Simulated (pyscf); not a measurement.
H₃Si–I + water (H₂O) -> HI + silanol (HO–SiH₃) (four-centre exchange; singlet surface; I–Si, H–O broken, H–I, O–Si formed). Optimised with ωB97X-D3(BJ)/def2-SVP in PySCF. Correlated levels are frozen-core, on RHF or UHF. ΔMP2 is the change of the MP2 total energy from the triple- to the quadruple-zeta basis. Rate constants from transition-state theory, CCSD(T)/def2-TZVPP + ΔMP2(QZVPP) energies (ideal gas, 1 atm, RRHO with modes under 100 cm⁻¹ raised to 100, one conformer, R ln 2 for rigid chiral ones; no tunnelling), k in cm³ molecule⁻¹ s⁻¹.

```
T (K)  1000/T  log10 k
-----  ------  -------
298     3.354   -27.49
600     1.667   -19.98
900     1.111   -17.34
1200    0.833        ?
```

Question: Fit an Arrhenius line to the three values, give the activation energy, and predict k at 1200 K.

Answer: Least squares gives log10 k = -12.39 − 4.51 × 1000/T, so Ea = 4.51 × ln 10 × 1.987 = 20.6 kcal/mol, against an electronic barrier of 17.9. At 1200 K the line gives -16.15; the computed value is -15.90 (ΔG‡ = 57.7 kcal/mol), a factor 1.8 over the line, since the plot is curved. One saddle was located; it need not be the lowest between these sides. The CCSD(T) − MP2 part came from the unnamed code, without density fitting, on the same reference. The frozen core leaves the outer d or s,p core shells of the metals and heavy elements correlated in the MP2 and CC values, and def2-TZVPP describes them poorly, which can shift differences by a few kcal/mol. Elements past Kr carry the def2 core potentials, without spin-orbit coupling.
